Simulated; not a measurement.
Gas-phase electronic energies from the program, PBE0-D4/def2-TZVP geometries. CBS: MP2 limit from def2 TZ/QZ plus the TZ coupled-cluster correction, frozen cores. Functionals use def2-TZVPP. B3LYP here is the variant with VWN-RPA as its local correlation; programs differ in this. Each species was taken in one conformer, which may not be the lowest.

`FCC1=C(F)N1` → `NC=C=C(F)F`  (isomerisation)

CCSD(T)/CBS gives -195.5 kJ/mol.

(1) Another level gave -188.8 kJ/mol. Which?
A. PBE/def2-TZVPP
B. B3LYP/def2-TZVPP
C. MP2/def2-TZVPP
D. HF/def2-TZVPP

Largest T1 diagnostic among the species: 0.014.

## Answers

(1) C. MP2/def2-TZVPP -188.8, PBE -200.1, B3LYP -213.1, HF/def2-TZVPP -218.3 kJ/mol.

In def2-TZVPP, CCSD(T) changes the Hartree–Fock value by +23.5 kJ/mol (the triples alone add +3.1 kJ/mol) and MP2 changes it by +29.4 kJ/mol.

CCSD(T)/CBS has its own doubt, a few kJ/mol and more with outer-core shells, so smaller differences from it don't rank the levels.

Wall times of runs on species here (9 atoms): PBE0-D4/def2-TZVPP single point (2 runs), 2.1 to 2.3 s each; CCSD(T)/def2-TZVPP single point (2 runs), 2.3 to 2.5 min each. They ran on 4 threads of Arm Neoverse V1 or Arm Neoverse V2. The hosts were shared, and the program was a development build.
